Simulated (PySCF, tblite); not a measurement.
Potential energy curve for SMILES C[SiH3], singlet. The Si2–H8 bond (Si2 also carries C, H, H; H8 carries nothing else) is varied alone, starting from the PBE0/def2-TZVP optimised geometry.

Levels: RKS-wB97X-V = restricted wB97X-V/cc-pVDZ (PySCF 2.14.0); UKS-wB97X-V = PySCF 2.14.0 with unrestricted wB97X-V/cc-pVDZ; GFN2-xTB, 300 K electronic temperature (tblite); RHF/cc-pVDZ (PySCF); UKS-B3LYP = unrestricted B3LYP/cc-pVDZ (PySCF 2.14.0).

Energies are in kJ/mol, each relative to the lowest point of its own curve near equilibrium.

```csv
R / Å,RKS-wB97X-V,UKS-wB97X-V,GFN2-xTB,RHF,UKS-B3LYP
1.11,234.4,234.4,?,233.4,228.9
1.19,129.5,129.5,147.4,127.3,125.9
1.26,69.4,69.4,65.2,67.0,67.3
1.34,27.2,27.2,?,25.3,26.2
1.40,9.6,9.6,3.9,8.3,9.2
1.44,3.2,3.2,?,2.4,3.0
1.49,0.0,0.0,0.0,0.0,0.0
1.55,2.0,2.0,?,3.0,2.0
1.59,6.2,6.2,?,7.9,6.0
1.63,12.2,12.2,15.9,14.8,11.9
1.73,33.6,33.6,34.6,38.2,32.4
1.83,61.1,61.1,55.4,67.9,58.6
2.01,118.4,118.4,?,129.1,112.4
2.23,192.0,192.0,156.5,207.4,180.1
2.49,275.0,275.0,221.8,295.5,254.2
2.70,335.7,327.8,268.7,360.3,304.1
2.97,404.5,365.5,319.0,434.2,344.0
3.31,477.2,387.4,365.6,513.0,370.1
3.61,530.1,395.5,392.9,571.0,381.4
4.04,590.9,399.9,415.2,638.4,388.7
4.42,632.6,401.1,423.8,684.8,391.1
5.20,690.5,401.7,429.5,749.6,392.6
```

Q: Some entries are withheld; supply them.

A: 
- 1.11, GFN2-xTB: 322.8
- 1.34, GFN2-xTB: 18.7
- 1.44, GFN2-xTB: 0.1
- 1.55, GFN2-xTB: 4.7
- 1.59, GFN2-xTB: 9.7
- 2.01, GFN2-xTB: 99.1

At the longest distance RKS-wB97X-V leaves fractional charges on the fragments, a sign of delocalisation error or of the restricted form. The restricted form behind RKS-wB97X-V, RHF keeps the bonding electrons paired and can't separate into open-shell fragments. The unrestricted determinant behind UKS-wB97X-V, UKS-B3LYP is spin-contaminated at 2.70 to 5.20 Å (<S²> up to 1.0, against 0.00 for a pure singlet).
